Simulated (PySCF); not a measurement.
**Structure elucidation problem**

An unknown has the formula C$_{5}$H$_{8}$O. Its calculated NMR data are:

$^{1}$H NMR (400 MHz, computed): δ 7.40 (m, 1H), 6.27 (d, 1H), 2.15 (s, 3H), 2.07 (d, 3H).

$^{13}$C{$^{1}$H} NMR (computed): δ 198.2 (C), 153.3 (CH), 133.8 (CH), 33.5 (CH3), 22.1 (CH3).

- geometry: GFN2-xTB
- GIAO PBE0/pcSseg-1 shieldings
- run in PySCF 2.14.0 with density-fitted response routines
- fast rotation and ring inversion assumed for equivalent nuclei, gas phase, single conformer, non-relativistic Hamiltonian

δ = σ(ref) − σ, references computed at the same level: $^{1}$H and $^{13}$C against TMS.

Choose the structure that fits.
A. C/C=C/C(C)=O
B. C/C=C(/C)C=O
C. COC1(C)C=C1

Answers

A. 

1. The formula gives 2 degrees of unsaturation (no ring in the answer).
2. 5 carbon signals for 5 carbons: no two carbons are equivalent.
3. Carbon types of the structure: 1 × C, 2 × CH, 2 × CH3, which accounts for all hydrogens.
4. δC 198.2: ketone carbonyl carbon; the double bond to the heteroatom, with no lone-pair donor beside it, deshields it most.
5. δC 153.3: β carbon of a C=C–C=O unit; conjugation with the carbonyl draws π density from the β position.
6. δC 133.8: α carbon of a C=C–C=O unit; as expected for a trigonal carbon in a double bond.
7. δC 22.1: allylic methyl carbon; aliphatic region, no heteroatom directly attached.
8. δH 2.07: hydrogen on an allylic methyl carbon; allylic position.

The others: COC1(C)C=C1 would give 4 carbon signals, not 5; C/C=C(/C)C=O has carbons computed at 199.1, 153.7, 137.1, 24.0, 20.4.

Shifts are as computed. Against solution values, carbons near 30 ppm lie about +3 ppm off and those near 130 ppm about +5 ppm. Of 1211 compounds with measured shifts, 218 miss one by over three times the rms of a fit or turn the order of signals round; such compounds aren't used in these exercises. Multiplicities follow the n + 1 count of equivalent neighbours, as no J values were calculated; m marks all less simple cases, F and P coupling included.

Timing: 3 timed runs behind this (PBE0/pcSseg-1 NMR shielding; inputs of 14 atoms) took 12 to 16 s of wall time each, on one thread (processor not recorded).
